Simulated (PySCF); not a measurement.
Compound: C₅H₄O.
Atom-mapped SMILES: `[CH2:1]=[C:2]=[C:3]=[CH:4][CH:5]=[O:6]` (hydrogens: H7, H8 on C1; H9 on C4; H10 on C5)

Geometry (PBE0-D3(BJ)/def2-SVP, Å), atoms numbered from 1 in this order:
```xyz
10
C5H4O angstrom
C      2.5733    0.4586    0.4350
C      1.3658    0.0824    0.0622
C      0.2056   -0.2879   -0.3020
C     -1.0213   -0.6450   -0.6619
C     -2.2052    0.1158   -0.2237
O     -3.3339   -0.1792   -0.5275
H      3.4614   -0.0979    0.1173
H      2.7239    1.3367    1.0720
H     -1.2034   -1.5191   -1.2981
H     -1.9772    1.0002    0.4228
```

Computed, not measured: TDDFT wB97X-D/def2-SVPD, vertical, gas phase, core orbitals frozen in the response in PySCF 2.14.0, density-fitted response routines.

```json
{"state": "S1", "E (eV)": "3.34", "ν̃ (cm⁻¹)": "26950", "f": "0.0001", "|μ| (D)": "0.10", "symmetry": "–", "main configurations (H = HOMO, L = LUMO)": "H-1→L (88%)"}
{"state": "S2", "E (eV)": "4.04", "ν̃ (cm⁻¹)": "32610", "f": "0.0000", "|μ| (D)": "0.00", "symmetry": "–", "main configurations (H = HOMO, L = LUMO)": "H-2→L (87%), H-1→L+2 (11%)"}
{"state": "S3", "E (eV)": "4.89", "ν̃ (cm⁻¹)": "39470", "f": "0.644", "|μ| (D)": "5.89", "symmetry": "A′", "main configurations (H = HOMO, L = LUMO)": "H→L (94%)"}
{"state": "S4", "E (eV)": "5.94", "ν̃ (cm⁻¹)": "47890", "f": "0.0001", "|μ| (D)": "0.05", "symmetry": "–", "main configurations (H = HOMO, L = LUMO)": "H→L+1 (97%)"}
{"state": "S5", "E (eV)": "6.44", "ν̃ (cm⁻¹)": "51950", "f": "0.0008", "|μ| (D)": "0.18", "symmetry": "–", "main configurations (H = HOMO, L = LUMO)": "H-1→L+2 (76%)"}
{"state": "S6", "E (eV)": "7.24", "ν̃ (cm⁻¹)": "58410", "f": "0.325", "|μ| (D)": "3.44", "symmetry": "A′", "main configurations (H = HOMO, L = LUMO)": "H-3→L (48%), H-1→L+1 (21%), H→L+2 (12%)"}
{"state": "S7", "E (eV)": "7.34", "ν̃ (cm⁻¹)": "59210", "f": "0.0038", "|μ| (D)": "0.37", "symmetry": "A″", "main configurations (H = HOMO, L = LUMO)": "H→L+3 (90%)"}
{"state": "S8", "E (eV)": "7.35", "ν̃ (cm⁻¹)": "59300", "f": "0.094", "|μ| (D)": "1.84", "symmetry": "A′", "main configurations (H = HOMO, L = LUMO)": "H-3→L (40%), H→L+2 (29%), H-1→L+1 (27%)"}
{"state": "S9", "E (eV)": "7.42", "ν̃ (cm⁻¹)": "59840", "f": "0.131", "|μ| (D)": "2.16", "symmetry": "A′", "main configurations (H = HOMO, L = LUMO)": "H→L+2 (42%), H-1→L+1 (41%)"}
{"state": "S10", "E (eV)": "7.68", "ν̃ (cm⁻¹)": "61920", "f": "0.078", "|μ| (D)": "1.64", "symmetry": "A′", "main configurations (H = HOMO, L = LUMO)": "H-1→L+3 (53%), H-2→L+3 (24%), H-1→L+4 (10%)"}
```

Triplets, Tamm–Dancoff:

```
state  E (eV)  λ (nm)  main configurations (H = HOMO, L = LUMO)
   T1    2.49   497.4                                 H→L (96%)
   T2    2.98   416.4                               H-1→L (87%)
   T3    3.67   337.9                H-2→L (88%), H-1→L+2 (11%)
   T4    4.99   248.5                  H-3→L (74%), H→L+2 (17%)
```

The lowest singlet lies at 3.34 eV (371 nm, ultraviolet) and is dark (f under 0.0005); its leading configuration is HOMO-1→LUMO (88%). The strongest level in the table is S3 at 4.89 eV (253 nm, f = 0.644). Löwdin shares by element: HOMO carbon 80% or more (atoms not listed hold the other 20%); LUMO carbon 70% or more (atoms not listed hold the other 31%). The oscillator strengths of these states sum to 1.277; summed over the whole spectrum of an exact calculation they would give the number of electrons, 42 (Thomas–Reiche–Kuhn). Of the 10 states listed, 5 reach f = 0.01 and 3 stay under 0.0005. The listed states span 4.34 eV, and the widest gap between neighbours is 1.04 eV (S3 to S4). No computed singlet lies in the visible range (380 to 750 nm); the lowest, at 371 nm, stands 0.08 eV above its violet end (3.26 eV); a Tamm–Dancoff triplet lies at 497 nm, without intensity as long as spin–orbit coupling is left out. The vertical ionisation energy (ΔSCF) is 9.65 eV, 1.97 eV above S10. Symmetry labels in Cs follow from the direction of the transition dipole and are given only for states with f of 0.002 or more. The window holds the lowest 10 singlets.

One conformer stands for the species.

Cost: the TDDFT wB97X-D/def2-SVPD run behind this (10 atoms in its input) took 1.9 min of wall time on one thread (processor not recorded).
